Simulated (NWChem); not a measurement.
A series in which one site is exchanged, each optimised at PBE0/def2-SVP with NWChem, gas phase unless a solvent is named. For some, no frequency run checked for a minimum. def2 effective core potentials on Zr; no spin-orbit coupling.

A: FC(F)F (CHF3; site = C)
B: [F][ZrH]([F])[F] (ZrHF₃; site = Zr)
C: [F][TiH]([F])[F] (TiHF$_{3}$; site = Ti)
D: [F][GeH]([F])[F] (GeHF₃; site = Ge)

**Question.** Rank them by vertical ionisation energy, ΔSCF, CAM-B3LYP/def2-SVP (eV), lowest first.

**Answer.** B (11.77), C (12.41), D (14.11), A (14.40)
